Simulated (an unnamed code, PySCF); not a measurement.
Wanted: the gas-phase enthalpy of formation of C[SiH2]CC(C)=O at 298 K. Reaction (SMILES): C[SiH2]CC(C)=O + 3 C (CH4) + [SiH4] (SiH4) → C=O (CH2O) + 2 CC (C2H6) [ethane] + 2 C[SiH3]; bond separation energy.

Each molecule is optimised on its own at B3LYP-D3(BJ)/def2-TZVP (unnamed code), one conformer each, not searched for the lowest. Cores are frozen in the correlated levels unless marked. UHF or UKS for open shells. No spin-orbit coupling. No relativistic terms. CBS(X,Y): correlation extrapolated as X^-3; Hartree-Fock from the larger set. [CCSD(T)-MP2]/basis is that difference in the basis named. Thermal terms are rigid-rotor harmonic-oscillator values from B3LYP-D3(BJ) frequencies (PySCF) at 298.15 K and 1 atm. 1 Eh = 627.5095 kcal/mol. PBE is always shown; the other two functionals were drawn at random. The atomisation route leaves out scalar relativity and anharmonic zero-point terms, the atoms' spin-orbit terms, and in the frozen-core level the core correlation. Atomic data: G2/97 table in ASE, which holds older values for B and Si.

Tabulated enthalpies of formation of the partners: C (CH4) -17.8 kcal/mol, ATcT 1.112; C=O (CH2O) -26.1 kcal/mol, ATcT 1.112; CC (C2H6) -20.0 kcal/mol, ATcT 1.112; C[SiH3] -7.0 kcal/mol, G2/97 table; [SiH4] (SiH4) 8.2 kcal/mol, G2/97 table. G2/97 and CRC values are older and not checked against later work.

```json
[
 {"level": "PBE/def2-TZVPD (unnamed code)", "computed ΔH of the reaction (kcal/mol)": "23.7", "ΔHf by atomisation and measured atoms (kcal/mol)": "-75.8"},
 {"level": "PBE0-D4/def2-TZVPD (unnamed code + dftd4)", "computed ΔH of the reaction (kcal/mol)": "25.1", "ΔHf by atomisation and measured atoms (kcal/mol)": "-62.6"},
 {"level": "wB97X-V/def2-TZVPD (unnamed code)", "computed ΔH of the reaction (kcal/mol)": "24.1", "ΔHf by atomisation and measured atoms (kcal/mol)": "-61.7"},
 {"level": "RI-MP2/CBS(cc-pV(T+d)Z,cc-pV(Q+d)Z)+[CCSD(T)-MP2]/cc-pV(T+d)Z (unnamed code)", "computed ΔH of the reaction (kcal/mol)": "24.0", "ΔHf by atomisation and measured atoms (kcal/mol)": "-58.9"}
]
```

**Question.** Derive ΔHf from the reaction at each level, and compare how far the levels part by the two routes.

**Answer.** 
The partners sum to -34.9 kcal/mol (products minus other reactants), so ΔHf = (-34.9 - ΔH):
- PBE/def2-TZVPD: -58.6
- PBE0-D4/def2-TZVPD: -60.0
- wB97X-V/def2-TZVPD: -59.0
- RI-MP2/CBS(cc-pV(T+d)Z,cc-pV(Q+d)Z)+[CCSD(T)-MP2]/cc-pV(T+d)Z: -58.9
All levels span 1.4 kcal/mol by the reaction and 16.9 by atomisation; without PBE they span 1.1 and 3.7. The target has no sound value in the tables used.
